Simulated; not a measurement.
## Relaxing MoOs

All numbers below come from an electronic-structure code, DFT PBE, scalar-relativistic, plane waves, PAW. Cutoff 420 eV, Γ-centred k mesh, Gaussian smearing, no spin polarisation in the final step.

MoOs was placed on the FeSi (B20) structure type (P2_13, No. 198), with Mo in place of Fe, Os in place of Si, at a guessed volume.

```
Mo Os
1.0
     4.87922    0.00000    0.00000
     0.00000    4.87922    0.00000
     0.00000    0.00000    4.87922
Mo Os
4 4
Direct
  0.13400 0.13400 0.13400
  0.36600 0.86600 0.63400
  0.63400 0.36600 0.86600
  0.86600 0.63400 0.36600
  0.84450 0.84450 0.84450
  0.65550 0.15550 0.34450
  0.34450 0.65550 0.15550
  0.15550 0.34450 0.65550
```

Cell and atoms relax at zero pressure; the relaxation can't lower the symmetry of the start. After a coarse first stage the cell is made exact in the group found at 0.06 Å.

Energies over the elements count from the elements' standard structures at the same level, with no empirical corrections.

(1) What does it relax into?

(2) What are its volume, energy, density and gap?

Results:

(1) It keeps P2_13 (No. 198). The result has the FeSi (B20) structure. Conventional cell: a = 4.992 Å. Around Mo lie 7 Os at 2.55–2.71 Å and 6 Mo at 3.08 Å; Os has 7 Mo at 2.55–2.71 Å and 6 Os at 3.07 Å.

Space group P2_13 (No. 198). a = 4.992 Å, b = 4.992 Å, c = 4.992 Å, α = 90.00°, β = 90.00°, γ = 90.00°
```tsv
atom	site	symmetry	x	y	z
Mo	4a	.3.	0.1490	0.1490	0.1490
Os	4a	.3.	0.8538	0.8538	0.8538
```

(2) The volume per atom is 15.55 Å³, the density is 15.28 g/cm³ and the energy over the elements is 0.26 eV/atom. The gap on the 8×8×8 mesh is 0 eV (a metal).

The final run used a 8×8×8 mesh on its 8-atom cell and 0.10 eV smearing. For metals, differences of a few meV/atom aren't resolved. Spin–orbit coupling is left out. A structure relaxed within its symmetry needn't be a true minimum. The steps took about 2 core-minutes in all.

Hardware used for the timed run behind this: one thread of Intel Xeon Platinum 8581C (Emerald Rapids). The host was shared, and the program was a development build.
